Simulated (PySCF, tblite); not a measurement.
# C₃H₄O₂, a complex of two parts: NMR shifts, interaction energy, infrared bands, spin-spin couplings and core binding energies

What NMR shifts, interaction energy, infrared bands, spin-spin couplings and core binding energies should one expect for `O=C=O` with `C=C`?

Programs: tblite 0.8.0 and PySCF 2.14.0. All values are calculated, for the isolated system unless a continuum is named. Atoms count from 0, parts from 1.

### Step 1. Starting point

9 atoms, charge 0, multiplicity 1; geometry: rigid parts in contact. Parts: 1 = atoms 0–2, `O=C=O`, charge 0; 2 = atoms 3–8, `C=C`, charge 0.

### Step 2. Search for minima with GFN2-xTB

The job: settings as JSON, then the geometry in Å.

```
{"job": {"kind": "dock", "xc": "GFN2-xTB", "basis": "xTB"}, "charge": 0, "multiplicity": 1, "parts": [{"atoms": "0-2", "charge": 0, "multiplicity": 1}, {"atoms": "3-8", "charge": 0, "multiplicity": 1}]}
O      1.137534    -0.118492     0.000020
C     -0.000017    -0.000091    -0.000270
O     -1.137518     0.118584     0.000251
C      0.637705    -2.425620    -1.836367
C     -0.583662    -2.025070    -2.120296
H      1.491746    -1.777906    -1.949170
H      0.843813    -3.420594    -1.477148
H     -1.438788    -2.671112    -2.005765
H     -0.788519    -1.030531    -2.481566
```

Method: GFN2-xTB search for minima from random contacts, gas phase.

Run with:

```
OMP_NUM_THREADS=1 python cluster_run.py task.json out
```

One launch serves the whole session: the jobs run in the order shown.

Log:

```text
step      E/eV     max force
  0    -451.17893    0.157
  1    -451.17967    0.145
  2    -451.18037    0.848
  3    -451.18223    0.488
  4    -451.18356    0.223
  5    -451.18464    0.153
  6    -451.19074    0.659
  7    -451.19819    0.859
  8    -451.20457    0.538
  9    -451.20724    0.130
 10    -451.20834    0.107
 11    -451.20941    0.226
 12    -451.21035    0.215
 13    -451.21085    0.102
 14    -451.21111    0.047
 15    -451.21127    0.079
 16    -451.21138    0.073
 17    -451.21148    0.024
 18    -451.21156    0.033
 19    -451.21161    0.049
 20    -451.21164    0.031
 21    -451.21165    0.009

distinct minima (kcal/mol above the one taken): 0.00 0.34 0.58 0.73
by PBE0-D3(BJ)/def2-SVP single points: 0.00 0.92 1.20 1.47
binding energy -1.261 kcal/mol
```

The steps of the relaxation:

```csv
step,energy from step 0 (eV),largest force (eV/Å)
0,0.0000,0.1571
1,-0.0007,0.1445
2,-0.0014,0.8473
3,-0.0033,0.4884
4,-0.0046,0.2230
5,-0.0057,0.1530
6,-0.0118,0.6592
7,-0.0193,0.8591
8,-0.0256,0.5383
9,-0.0283,0.1300
10,-0.0294,0.1069
11,-0.0305,0.2264
12,-0.0314,0.2149
13,-0.0319,0.1026
14,-0.0322,0.0469
15,-0.0323,0.0793
16,-0.0325,0.0734
17,-0.0326,0.0244
18,-0.0326,0.0330
19,-0.0327,0.0495
20,-0.0327,0.0303
21,-0.0327,0.0092
```

Distances of close pairs at the start and the end, largest changes first:

| bond | before (Å) | after (Å) | change (Å) |
| --- | --- | --- | --- |
| C4–H7 | 1.078 | 1.078 | -0.000 |
| C3–C4 | 1.316 | 1.317 | +0.000 |
| C4–H8 | 1.078 | 1.078 | +0.000 |
| O0–C1 | 1.144 | 1.144 | -0.000 |
| C3–H5 | 1.078 | 1.078 | -0.000 |
| C1–O2 | 1.144 | 1.144 | -0.000 |
| C3–H6 | 1.078 | 1.078 | -0.000 |

Contacts between the parts in the structure taken on (a selection, picked against the atoms' radii; other short pairs can be missing):

```
  atoms  distance (Å)  kind (by distance and angle)  angle (°)
C1···C4          3.34  inside the van der Waals sum          –
```

Minima and a leading contact of each: 0.00 kcal/mol, C1···C4 3.34 Å (inside the van der Waals sum); 0.34 kcal/mol, C1···C4 3.47 Å (at van der Waals distance); 0.58 kcal/mol, O0···C3 3.53 Å (at van der Waals distance); 0.73 kcal/mol, O0···H8 2.74 Å (at van der Waals distance).

### Step 3. Geometry optimisation at PBE0-D3(BJ)/def2-SVPD

The job: settings as JSON, then the geometry in Å.

```
{"job": {"xc": "PBE0", "basis": "def2-SVPD", "d3": "d3bj", "grid": 2, "kind": "geom", "shake": 0.01}, "charge": 0, "multiplicity": 1, "parts": [{"atoms": "0-2", "charge": 0, "multiplicity": 1}, {"atoms": "3-8", "charge": 0, "multiplicity": 1}]}
O      1.161018     0.081769     0.201084
C     -0.007715     0.145227     0.178893
O     -1.164594     0.199898     0.163321
C      0.669639    -2.503921    -1.925727
C     -0.582164    -2.102693    -2.227805
H      1.503522    -1.895901    -2.114795
H      0.828627    -3.471447    -1.474506
H     -1.433340    -2.697786    -2.031422
H     -0.768451    -1.129129    -2.647904
```

Log:

```text
step   0  E = -266.68896800  max force = 0.047724
step   1  E = -266.69221745  max force = 0.006195
step   2  E = -266.69225177  max force = 0.000455
step   3  E = -266.69225633  max force = 0.000881
step   4  E = -266.69226202  max force = 0.000297
optimisation converged
```

It took 39 s on 1 thread of Arm Neoverse V1, shared host; peak memory 0.59 GiB.

The steps of the relaxation:

```csv
step,energy from step 0 (eV),largest force component (eV/Å)
0,0.0000,2.4541
1,-0.0884,0.3186
2,-0.0894,0.0234
3,-0.0895,0.0453
4,-0.0896,0.0153
```

Distances of close pairs at the start and the end, largest changes first:

| bond | before (Å) | after (Å) | change (Å) |
| --- | --- | --- | --- |
| C3–H5 | 1.049 | 1.092 | +0.043 |
| C4–H7 | 1.057 | 1.092 | +0.035 |
| C3–C4 | 1.349 | 1.332 | -0.017 |
| C4–H8 | 1.077 | 1.092 | +0.016 |
| C3–H6 | 1.079 | 1.092 | +0.013 |
| O0–C1 | 1.171 | 1.160 | -0.011 |
| C1–O2 | 1.158 | 1.160 | +0.001 |

The next job starts from the end point, and lists it.

| at the end point | value |
| --- | --- |
| point group (found at 0.08 Å tolerance) | C1 |
| rotational constants (GHz, main isotopes) | 8.010, 2.589, 2.026 |
| dipole moment (D) | 0.23 |

Contacts at the end point (a selection, picked against the atoms' radii; other short pairs can be missing):

```csv
atoms,distance (Å),kind (by distance and angle),angle (°)
C1···C4,3.38,inside the van der Waals sum,–
```

Against the parts relaxed at this level the binding energy is -2.27 kcal/mol, without counterpoise.

### Step 4. Nuclear shieldings: PBE0/pcSseg-2

The job: settings as JSON, then the geometry in Å.

```
{"job": {"kind": "nmr", "xc": "PBE0", "basis": "pcSseg-2"}, "charge": 0, "multiplicity": 1, "parts": [{"atoms": "0-2", "charge": 0, "multiplicity": 1}, {"atoms": "3-8", "charge": 0, "multiplicity": 1}]}
O      1.177911    -0.093327     0.379521
C      0.019421    -0.042831     0.354288
O     -1.138346     0.019961     0.340609
C      0.628741    -2.325108    -2.100753
C     -0.602721    -1.913339    -2.397042
H      1.505781    -1.709105    -2.310474
H      0.808808    -3.296957    -1.635710
H     -1.478662    -2.529965    -2.184640
H     -0.785613    -0.943376    -2.865156
```

Method: GIAO PBE0/pcSseg-2 NMR shielding, non-relativistic, gas phase.

Log:

```text
coarse grid: 7912 points
cycle   1  E = -266.8386625853  dE =  6.238e-01  |g| = 8.830e-01  |ddm| = 2.083e+00
cycle   2  E = -266.6044031796  dE =  2.343e-01  |g| = 1.481e+00  |ddm| = 9.601e-01
cycle   3  E = -266.9808742256  dE = -3.765e-01  |g| = 7.362e-02  |ddm| = 6.282e-01
cycle   4  E = -266.9820112284  dE = -1.137e-03  |g| = 3.194e-02  |ddm| = 6.352e-02
cycle   5  E = -266.9822488931  dE = -2.377e-04  |g| = 3.839e-03  |ddm| = 1.968e-02
cycle   6  E = -266.9822506631  dE = -1.770e-06  |g| = 2.625e-03  |ddm| = 3.384e-03
final grid: 77528 points
cycle   7  E = -266.9788505285  dE = -4.401e-05  |g| = 1.239e-02  |ddm| = 3.202e-02
cycle   8  E = -266.9787893383  dE =  6.119e-05  |g| = 2.245e-02  |ddm| = 1.331e-02
cycle   9  E = -266.9788761296  dE = -8.679e-05  |g| = 3.313e-03  |ddm| = 9.037e-03
cycle  10  E = -266.9788781772  dE = -2.048e-06  |g| = 6.077e-04  |ddm| = 1.472e-03
cycle  11  E = -266.9788782420  dE = -6.477e-08  |g| = 1.521e-04  |ddm| = 3.417e-04
cycle  12  E = -266.9788782471  dE = -5.100e-09  |g| = 2.374e-05  |ddm| = 8.519e-05
cycle  13  E = -266.9788782472  dE = -1.146e-10  |g| = 3.619e-06  |ddm| = 1.856e-05
converged SCF energy = -266.9788782472

GIAO shielding tensors (ppm)
atom      isotropic    diamagn.    paramagn.     s11        s22        s33       span
  0 O      206.283     395.674    -189.391     97.952    113.673    407.224    309.272
  1 C       51.700     269.717    -218.017    -65.241    -63.694    284.035    349.277
  2 O      206.031     395.656    -189.626     97.711    113.002    407.380    309.669
  3 C       48.628     254.853    -206.225    -79.823     56.534    169.173    248.996
  4 C       48.744     255.436    -206.692    -79.760     56.949    169.043    248.803
  5 H       25.367      31.908      -6.541     21.708     26.358     28.036      6.328
  6 H       25.418      29.768      -4.349     22.229     25.883     28.142      5.913
  7 H       25.400      30.068      -4.668     22.180     26.000     28.019      5.839
  8 H       25.446      32.379      -6.934     21.805     26.345     28.187      6.382

== part 1 alone, relaxed ==
coarse grid: 3264 points
cycle   1  E = -188.3429292095  dE =  6.333e-01  |g| = 8.454e-01  |ddm| = 1.477e+00
cycle   2  E = -188.1060843628  dE =  2.368e-01  |g| = 1.464e+00  |ddm| = 8.972e-01
cycle   3  E = -188.4686945139  dE = -3.626e-01  |g| = 2.590e-02  |ddm| = 6.034e-01
cycle   4  E = -188.4687930011  dE = -9.849e-05  |g| = 1.108e-02  |ddm| = 2.344e-02
cycle   5  E = -188.4688169810  dE = -2.398e-05  |g| = 1.885e-03  |ddm| = 8.353e-03
cycle   6  E = -188.4688174655  dE = -4.844e-07  |g| = 1.906e-04  |ddm| = 6.864e-04
final grid: 33624 points
cycle   7  E = -188.4643859927  dE = -9.627e-06  |g| = 9.438e-03  |ddm| = 2.281e-02
cycle   8  E = -188.4643592804  dE =  2.671e-05  |g| = 1.583e-02  |ddm| = 9.050e-03
cycle   9  E = -188.4644005113  dE = -4.123e-05  |g| = 2.580e-04  |ddm| = 5.926e-03
cycle  10  E = -188.4644005229  dE = -1.169e-08  |g| = 5.232e-05  |ddm| = 1.729e-04
cycle  11  E = -188.4644005231  dE = -1.630e-10  |g| = 4.544e-05  |ddm| = 4.549e-05
cycle  12  E = -188.4644005235  dE = -3.707e-10  |g| = 5.452e-06  |ddm| = 1.826e-05
converged SCF energy = -188.4644005235

GIAO shielding tensors (ppm)
atom      isotropic    diamagn.    paramagn.     s11        s22        s33       span
  0 O      212.668     392.324    -179.656    111.769    111.769    414.467    302.699
  1 C       51.473     266.406    -214.934    -65.566    -65.566    285.549    351.115
  2 O      212.668     392.324    -179.656    111.769    111.769    414.467    302.698

== part 2 alone, relaxed ==
coarse grid: 4656 points
cycle   1  E = -78.4918121599  dE = -1.262e-02  |g| = 2.744e-01  |ddm| = 1.468e+00
cycle   2  E = -78.4903187320  dE =  1.493e-03  |g| = 2.862e-01  |ddm| = 3.504e-01
cycle   3  E = -78.5121759053  dE = -2.186e-02  |g| = 5.459e-03  |ddm| = 1.782e-01
cycle   4  E = -78.5121851925  dE = -9.287e-06  |g| = 5.708e-04  |ddm| = 6.243e-03
final grid: 43904 points
cycle   5  E = -78.5133052707  dE = -3.767e-05  |g| = 4.511e-03  |ddm| = 1.936e-02
cycle   6  E = -78.5133048824  dE =  3.882e-07  |g| = 4.694e-03  |ddm| = 5.444e-03
cycle   7  E = -78.5133106509  dE = -5.768e-06  |g| = 8.144e-05  |ddm| = 2.900e-03
cycle   8  E = -78.5133106521  dE = -1.277e-09  |g| = 2.299e-05  |ddm| = 8.609e-05
cycle   9  E = -78.5133106522  dE = -9.609e-11  |g| = 3.302e-06  |ddm| = 1.680e-05
converged SCF energy = -78.5133106522

GIAO shielding tensors (ppm)
atom      isotropic    diamagn.    paramagn.     s11        s22        s33       span
  0 C       49.245     252.443    -203.198    -79.110     59.111    167.734    246.844
  1 C       49.248     252.443    -203.195    -79.110     59.120    167.735    246.845
  2 H       25.493      30.638      -5.145     22.569     25.414     28.496      5.927
  3 H       25.493      30.637      -5.145     22.569     25.414     28.496      5.927
  4 H       25.493      30.637      -5.144     22.569     25.413     28.497      5.929
  5 H       25.493      30.637      -5.145     22.568     25.414     28.496      5.927
```

Wall time 38 s (1 thread of Arm Neoverse V1, shared host); peak memory 0.81 GiB.

No reference compound was run at this level, so shieldings alone are listed.

```csv
atoms,environment,σ (ppm)
C3,"carbon bonded to C, 2 H",48.6
C4,"carbon bonded to C, 2 H",48.7
C1,carbon bonded to 2 O,51.7
H5,hydrogen on a carbon bonded to C,25.37
H7,hydrogen on a carbon bonded to C,25.40
H6,hydrogen on a carbon bonded to C,25.42
H8,hydrogen on a carbon bonded to C,25.45
O2,oxygen bonded to C,206.0
O0,oxygen bonded to C,206.3
```

Charges from the same density, by scheme (e):

```csv
atoms,Mulliken,IAO,Hirshfeld,ESP fit
O0,-0.27,-0.36,-0.17,-0.38
C1,0.53,0.71,0.33,0.75
O2,-0.27,-0.36,-0.17,-0.38
C3,-0.14,-0.31,-0.10,-0.36
C4,-0.14,-0.31,-0.10,-0.34
```

Mayer bond orders: O0–C1 2.09, C1–O2 2.10, C3–C4 1.92.

Against the parts alone, each relaxed by itself:

```csv
atom,σ alone (ppm),σ in the cluster,shift on binding (ppm)
O2,212.67,206.03,+6.64
O0,212.67,206.28,+6.39
C3,49.25,48.63,+0.62
C4,49.25,48.74,+0.50
C1,51.47,51.70,-0.23
H5,25.49,25.37,+0.13
H7,25.49,25.40,+0.09
H6,25.49,25.42,+0.07
H8,25.49,25.45,+0.05
```

### Step 5. Counterpoise and decomposition: wB97M-D3(BJ)/def2-TZVPD

The job: settings as JSON, then the geometry in Å.

```
{"job": {"kind": "inter", "xc": "wB97M-D3(BJ)", "basis": "def2-TZVPD", "pairs": false}, "charge": 0, "multiplicity": 1, "parts": [{"atoms": "0-2", "charge": 0, "multiplicity": 1}, {"atoms": "3-8", "charge": 0, "multiplicity": 1}]}
O      1.177911    -0.093327     0.379521
C      0.019421    -0.042831     0.354288
O     -1.138346     0.019961     0.340609
C      0.628741    -2.325108    -2.100753
C     -0.602721    -1.913339    -2.397042
H      1.505781    -1.709105    -2.310474
H      0.808808    -3.296957    -1.635710
H     -1.478662    -2.529965    -2.184640
H     -0.785613    -0.943376    -2.865156
```

With the program's defaults for keys left out, this is: wB97M-D3(BJ)/def2-TZVPD interaction energy, counterpoise and uncorrected, gas phase.

Log:

```text
part 1, own basis, geometry of the cluster
coarse grid: 15544 points
cycle   1  E = -188.5651069807  dE =  6.319e-01  |g| = 8.901e-01  |ddm| = 1.626e+00
cycle   2  E = -188.5091275759  dE =  5.598e-02  |g| = 1.144e+00  |ddm| = 1.002e+00
cycle   3  E = -188.7157302704  dE = -2.066e-01  |g| = 3.926e-02  |ddm| = 4.978e-01
cycle   4  E = -188.7160129549  dE = -2.827e-04  |g| = 1.227e-02  |ddm| = 4.080e-02
cycle   5  E = -188.7160478146  dE = -3.486e-05  |g| = 2.674e-03  |ddm| = 8.072e-03
cycle   6  E = -188.7160500704  dE = -2.256e-06  |g| = 6.668e-04  |ddm| = 2.768e-03
final grid: 33624 points
cycle   7  E = -188.7160399931  dE = -3.536e-08  |g| = 8.293e-04  |ddm| = 9.968e-04
cycle   8  E = -188.7160398412  dE =  1.519e-07  |g| = 1.283e-03  |ddm| = 9.009e-04
cycle   9  E = -188.7160401137  dE = -2.725e-07  |g| = 4.283e-05  |ddm| = 5.474e-04
cycle  10  E = -188.7160401143  dE = -5.507e-10  |g| = 2.350e-05  |ddm| = 4.773e-05
converged SCF energy = -188.7160401143

part 2, own basis, geometry of the cluster
coarse grid: 20248 points
cycle   1  E = -78.6236575690  dE =  3.114e-02  |g| = 1.574e-01  |ddm| = 1.593e+00
cycle   2  E = -78.6291798568  dE = -5.522e-03  |g| = 8.413e-02  |ddm| = 2.530e-01
cycle   3  E = -78.6309104914  dE = -1.731e-03  |g| = 1.507e-02  |ddm| = 8.187e-02
cycle   4  E = -78.6309894643  dE = -7.897e-05  |g| = 1.738e-03  |ddm| = 2.528e-02
cycle   5  E = -78.6309912711  dE = -1.807e-06  |g| = 3.617e-04  |ddm| = 3.937e-03
final grid: 43904 points
cycle   6  E = -78.6309891935  dE = -1.213e-07  |g| = 1.313e-04  |ddm| = 3.291e-03
cycle   7  E = -78.6309892071  dE = -1.356e-08  |g| = 6.264e-05  |ddm| = 6.661e-04
cycle   8  E = -78.6309892089  dE = -1.794e-09  |g| = 2.689e-05  |ddm| = 1.832e-04
cycle   9  E = -78.6309892093  dE = -4.263e-10  |g| = 2.345e-06  |ddm| = 1.049e-04
converged SCF energy = -78.6309892093

part 1, own basis, relaxed alone
coarse grid: 15544 points
cycle   1  E = -188.5651174812  dE =  6.316e-01  |g| = 8.901e-01  |ddm| = 1.626e+00
cycle   2  E = -188.5091134352  dE =  5.600e-02  |g| = 1.144e+00  |ddm| = 1.002e+00
cycle   3  E = -188.7157486928  dE = -2.066e-01  |g| = 3.926e-02  |ddm| = 4.979e-01
cycle   4  E = -188.7160313917  dE = -2.827e-04  |g| = 1.227e-02  |ddm| = 4.081e-02
cycle   5  E = -188.7160662671  dE = -3.488e-05  |g| = 2.647e-03  |ddm| = 8.069e-03
cycle   6  E = -188.7160685434  dE = -2.276e-06  |g| = 4.306e-04  |ddm| = 2.752e-03
final grid: 33624 points
cycle   7  E = -188.7160594176  dE = -9.844e-08  |g| = 1.947e-04  |ddm| = 8.224e-04
cycle   8  E = -188.7160594271  dE = -9.517e-09  |g| = 1.494e-04  |ddm| = 1.927e-04
cycle   9  E = -188.7160594304  dE = -3.256e-09  |g| = 3.970e-05  |ddm| = 8.221e-05
cycle  10  E = -188.7160594309  dE = -4.990e-10  |g| = 1.833e-05  |ddm| = 3.482e-05
converged SCF energy = -188.7160594309

part 2, own basis, relaxed alone
coarse grid: 20248 points
cycle   1  E = -78.6236420462  dE =  3.227e-02  |g| = 1.578e-01  |ddm| = 1.593e+00
cycle   2  E = -78.6291764410  dE = -5.534e-03  |g| = 8.450e-02  |ddm| = 2.540e-01
cycle   3  E = -78.6309220744  dE = -1.746e-03  |g| = 1.506e-02  |ddm| = 8.205e-02
cycle   4  E = -78.6310009772  dE = -7.890e-05  |g| = 1.738e-03  |ddm| = 2.536e-02
cycle   5  E = -78.6310027824  dE = -1.805e-06  |g| = 3.612e-04  |ddm| = 3.919e-03
final grid: 43904 points
cycle   6  E = -78.6309981106  dE = -1.212e-07  |g| = 1.315e-04  |ddm| = 2.920e-03
cycle   7  E = -78.6309981242  dE = -1.360e-08  |g| = 6.291e-05  |ddm| = 6.063e-04
cycle   8  E = -78.6309981260  dE = -1.805e-09  |g| = 2.679e-05  |ddm| = 1.803e-04
cycle   9  E = -78.6309981264  dE = -4.290e-10  |g| = 1.264e-06  |ddm| = 1.033e-04
converged SCF energy = -78.6309981264

cluster
final grid: 77528 points
cycle   1  E = -267.3479682343  dE = -7.282e-04  |g| = 8.996e-03  |ddm| = 4.117e-01
cycle   2  E = -267.3480216228  dE = -5.339e-05  |g| = 3.025e-03  |ddm| = 6.606e-02
cycle   3  E = -267.3480268249  dE = -5.202e-06  |g| = 1.939e-03  |ddm| = 1.081e-02
cycle   4  E = -267.3480278490  dE = -1.024e-06  |g| = 1.125e-03  |ddm| = 3.966e-03
cycle   5  E = -267.3480281141  dE = -2.651e-07  |g| = 2.183e-04  |ddm| = 1.185e-03
cycle   6  E = -267.3480281247  dE = -1.063e-08  |g| = 1.084e-04  |ddm| = 3.720e-04
cycle   7  E = -267.3480281276  dE = -2.877e-09  |g| = 1.842e-05  |ddm| = 2.641e-04
cycle   8  E = -267.3480281277  dE = -1.364e-10  |g| = 4.342e-06  |ddm| = 6.232e-05
converged SCF energy = -267.3480281277

part 1 in the basis of the cluster
final grid: 77528 points
cycle   1  E = -188.7160690598  dE = -2.890e-05  |g| = 9.271e-04  |ddm| = 3.072e-01
cycle   2  E = -188.7160694543  dE = -3.945e-07  |g| = 1.302e-04  |ddm| = 3.163e-02
cycle   3  E = -188.7160694633  dE = -8.977e-09  |g| = 3.147e-05  |ddm| = 3.961e-03
cycle   4  E = -188.7160694634  dE = -1.183e-10  |g| = 2.002e-05  |ddm| = 7.707e-05
converged SCF energy = -188.7160694634

part 2 in the basis of the cluster
final grid: 77528 points
cycle   1  E = -78.6310755910  dE = -8.575e-05  |g| = 1.905e-03  |ddm| = 2.494e-01
cycle   2  E = -78.6310793339  dE = -3.743e-06  |g| = 4.500e-04  |ddm| = 3.833e-02
cycle   3  E = -78.6310796022  dE = -2.683e-07  |g| = 1.262e-04  |ddm| = 9.523e-03
cycle   4  E = -78.6310796082  dE = -5.935e-09  |g| = 3.144e-05  |ddm| = 4.724e-04
cycle   5  E = -78.6310796089  dE = -7.650e-10  |g| = 4.531e-06  |ddm| = 2.635e-04
converged SCF energy = -78.6310796089

Interaction energy (kcal/mol)
  counterpoise       -1.753
  uncorrected        -1.828
  dispersion part    -1.201
  deformation         0.018
  binding            -1.735

Decomposition of the uncorrected value (kcal/mol)
  electrostatic      -2.133
  Pauli               2.001
  orbital            -0.495
  dispersion         -1.201

Charge of each part in the cluster: -0.001 0.001
```

Wall time 61 s (1 thread of Arm Neoverse V1, shared host); peak memory 0.68 GiB.

Contacts at this geometry (a selection, picked against the atoms' radii; other short pairs can be missing):

| atoms | distance (Å) | kind (by distance and angle) | angle (°) |
| --- | --- | --- | --- |
| C1···C4 | 3.38 | inside the van der Waals sum | – |

The decomposition goes in steps from the parts' own densities: electrostatics between them unchanged, then the rise on making their orbitals orthogonal (called Pauli here; it holds the exchange-correlation between the parts too, so it can be small or negative at long range), then orbital relaxation, then the dispersion term. Charges of the parts share the cluster's density out in proportion to the parts' own densities.

The SCF energies in the log hold no dispersion term; the tabulated energies do.

The parts:

```csv
part,SMILES,deformation (kcal/mol),HOMO alone (eV),charge in the cluster (e)
1,O=C=O,0.01,-13.16,-0.001
2,C=C,0.01,-10.27,0.001
```

(Continued in part 2 of 3.)
